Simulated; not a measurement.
C2H2F4, SMILES `FC(F)C(F)F`. Total charge 0; spin multiplicity 1.

```tsv
atom	x (Å)	y (Å)	z (Å)
F1	-1.041	0.003	-1.410
C2	-0.292	0.558	-0.433
F3	0.748	1.194	-0.997
C4	0.204	-0.551	0.488
F5	0.820	0.014	1.549
F6	1.088	-1.330	-0.157
H7	-0.900	1.283	0.118
H8	-0.627	-1.169	0.843
```

List the harmonic frequencies (cm⁻¹, unscaled) at PBE0-D4/def2-TZVP. (An estimate is asked.)

Computed: 80, 233, 249, 411, 528, 608, 791, 914, 1139, 1157, 1164, 1231, 1340, 1385, 1416, 1449, 3083, 3091.

Is this a minimum?

Yes, all 18 modes are real.

Give the ideal-gas thermochemistry at 298.15 K and 1 bar (rigid rotor, harmonic oscillator; point group C2, symmetry number 2).

Zero-point energy 121.2 kJ/mol; H(298) − E = 138.2 kJ/mol; entropy 313.9 J/(mol·K), of which translation 166.5, rotation 105.3, vibration 42.1; G(298) − E = 44.6 kJ/mol. Modes under 100 cm⁻¹ are hindered rotations or soft bends, so the harmonic entropy is rough.

And at 400, 500, 600, 800 and 1000 K?


```csv
T (K),H − E (kJ/mol),S (J/mol/K),G − E (kJ/mol)
400,147.4,340.4,11.2
500,158.0,364.0,-24.0
600,169.8,385.5,-61.5
800,196.4,423.6,-142.5
1000,225.5,456.1,-230.6
```

Wall times of runs on this molecule (8 atoms): PBE0-D4/def2-TZVP relaxation, 12 s; PBE0-D4/def2-TZVP vibrational analysis, 78 s. They ran on 4 threads of Arm Neoverse V2. The hosts were shared with other jobs. The program was a development build.
